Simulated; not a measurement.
# Two structures, one formula

Two relaxed structures of C$_{3}$H$_{4}$N (charge -1), closed shell (PBE0-D4/def2-TZVPD; forces vanish, vibrations not checked).

A:

```xyz
8
angstrom
C -0.0580 1.7801 -0.9286
N -0.1721 0.6521 -0.6150
C -0.2223 -0.6736 -0.2506
C 0.1377 -0.8928 1.1961
H -0.4677 -0.3170 1.9353
H -1.1931 -1.0997 -0.5193
H 0.0257 -1.9537 1.4489
H 1.1849 -0.6307 1.3979
```

B:

```tsv
atom	x (Å)	y (Å)	z (Å)
C1	0.1307	0.5033	-1.0068
N2	-0.0512	1.7732	-0.9001
C3	-0.3661	-0.4561	-0.0723
C4	0.1794	-0.8934	1.0924
H5	0.4218	2.2370	-1.6804
H6	-1.2326	-1.0063	-0.4535
H7	-0.2011	-1.7732	1.6025
H8	1.0711	-0.4296	1.5038
```

Program: an electronic-structure code. Basis: def2-TZVPPD. Cores are frozen in the correlated methods. B3LYP uses VWN-RPA correlation.

Problem. Which structure is lower at CCSD(T), and by how much? (An estimate is asked for; the value comes from the calculation.)

Solution. By the calculation: A, by 0.321 eV (electronic energy, against the other). By their contacts, A is C₃H₄N ([C][N][CH][CH3]), total charge -1 and B is C₃H₄N ([CH2][CH][C][NH]), total charge -1.

All methods give the same order:

```csv
method,E(B) − E(A) (eV)
PBE-D4,0.187
r2SCAN-D4,0.257
PBE0-D4,0.261
B3LYP-D4,0.249
wB97M-V,0.304
HF,0.395
MP2,0.471
CCSD,0.358
CCSD(T),0.321
```

No T1 diagnostic of these runs exceeds 0.020. The highest PBE0 orbital of the anion lies well above zero, so the extra electron may be unbound in the gas phase.

Labels in which every atom is bracketed show which atoms are joined, not bond orders.

For scale, one of the runs: CCSD(T)/def2-TZVPPD, 216 basis functions, launched by `dft run in.yaml --threads 2 --pin off --events-out ev --progress --plain --max-ram 4352MiB`. Time: 110 s of wall clock on 2 CPU threads of an Arm Neoverse V1; the host was shared. Peak host memory: 3.3 GiB.
